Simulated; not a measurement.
Isomers of C3H5NS, relaxed with PBE0-D4/def2-TZVP; electronic energies, one conformer each and not always the lowest. Functionals use def2-TZVPP; CBS adds triple-zeta CCSD(T) − MP2 to the MP2 limit of def2-TZVPP and def2-QZVPP.

**Question.** Order them by energy at frozen-core CCSD(T)/CBS, lowest first. (Estimate.)
A. `NC1=CSC1`
B. `CC1N=C1S`
C. `C=NC(C)=S`
D. `CC1=C(N)S1`
E. `C1=NCCS1`
F. `CC1=NCS1`
G. `CC1(S)C=N1`

**Answer.** E (0.0 kJ/mol), F (55.7 kJ/mol), C (66.8 kJ/mol), A (84.4 kJ/mol), B (146.2 kJ/mol), G (169.1 kJ/mol), D (180.4 kJ/mol).

**Question.** How do PBE-D4, r2SCAN-D4, HF/CBS(def2), MP2/CBS(def2) place them (kJ/mol, against `C1=NCCS1`)? (An estimate is asked.)

**Answer.** The calculation gave: 
| isomer | PBE-D4 | r2SCAN-D4 | HF/CBS(def2) | MP2/CBS(def2) |
| --- | --- | --- | --- | --- |
| `CC1N=C1S` | 137.3 | 140.1 | 142.8 | 142.7 |
| `CC1=NCS1` | 52.8 | 56.5 | 56.5 | 53.9 |
| `C=NC(C)=S` | 64.4 | 64.2 | 49.9 | 72.9 |
| `NC1=CSC1` | 81.5 | 87.8 | 87.2 | 80.6 |
| `CC1=C(N)S1` | 168.4 | 176.5 | 182.0 | 170.0 |
| `CC1(S)C=N1` | 172.6 | 174.4 | 170.2 | 166.9 |

Wall-clock times of runs on species here (10 atoms): PBE-D4/def2-TZVPP single point (7 runs), 0.85 to 3.1 s each; PBE0-D4/def2-TZVP vibrational analysis (2 runs), 2.3 to 3.2 min each. They ran on 4 threads of various AMD EPYC and Arm Neoverse processors (where recorded). Some hosts were shared, so the times are rough. The program was a development build.
